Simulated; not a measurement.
Results of PBEsol (PAW) for rock-salt MgSe.

Run with plane-wave cutoff 520 eV, 12×12×12 k mesh, scalar-relativistic PAW data made under PBE.

The cell has the measured lattice: a = b = c = 5.4600 Å, α = β = γ = 90.00°.

Problem. Estimate the Young modulus, elastic constant C11, elastic constant C44, Voigt–Reuss–Hill bulk modulus and elastic constant C12 that the calculation returns.

Solution. 
Young modulus: 106 GPa
elastic constant C11: 123 GPa
elastic constant C44: 42.7 GPa
Voigt–Reuss–Hill bulk modulus: 63.2 GPa
elastic constant C12: 33.3 GPa

Note: the cell isn't this level's own, so it is under some stress, which shifts stiffness and frequencies.

Elastic constants are with the ions relaxed.

Computed values are for the static lattice.

The result took roughly 80 core-seconds.

The program is a quantum-chemistry and plane-wave code.
